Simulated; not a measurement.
A run for the program: U-SVWN5/def2-TZVPP on BeH, 2S+1 = 2, a spin state set in the input, which need not be the lowest, a point of a bond scan (R = 1.361 Å).

Input:
```yaml
crystal:
  periodic: [false, false, false]
  atoms:
    - {symbol: H, position_ang: [0.00000000, 0.00000000, 0.00000000]}
    - {symbol: Be, position_ang: [0.00000000, 0.00000000, 1.36114800]}
basis:
  gaussian:
    orbitals: def2-TZVPP
    pivot_positions_ang: [[0.00000000, 0.00000000, 0.00000000], [0.00000000, 0.00000000, 1.36114800]]
hamiltonian:
  xc: {name: SVWN5}
magnetization: {spin_polarized: true, initial_magnetization: 1}
output: {forces: true, orbitals: {seedname: ./end}}
```

Program output:

```
WARN dft: RAYON_NUM_THREADS=1 ignored (pool sized by the plan → 1); use --threads N
Functional definition: SVWN5
integrals: 0.00 GiB planned
200 factors; their error is unknown
mean field: 0.06 GiB planned
mean field evaluation 1: about -408.0899 eV, gradient 8.2e0 eV
mean field evaluation 2: about -408.3286 eV, gradient 5.6e0 eV
mean field evaluation 4: about -408.6791 eV, gradient 8.7e-2 eV
mean field evaluation 8: about -408.6746 eV, gradient 2.6e-3 eV
mean field -408.67459911 eV, -15.0185145077 hartree, gradient 3.7e-5 eV, S^2 0.750289; 0 other end points of the search recorded, 0 dependent functions left out
the calculation of the forces begins
reference -408.67463314 eV, -15.0185157583 hartree; 3, 2 occupied and 30, 31 virtual orbitals, 200 factors
Total energy: -408.67463314 eV, -15.0185157583 hartree
Atom 0 at     0.000000     0.000000     0.000000 Å, force     0.000000    -0.000000    -0.089285 eV/Å
Atom 1 at     0.000000     0.000000     1.361148 Å, force    -0.000000     0.000000     0.089285 eV/Å
Dipole moment:    -0.000000     0.000000     0.036230 e Å
```

The run converged.

Cost: roughly 0.4 core-seconds.
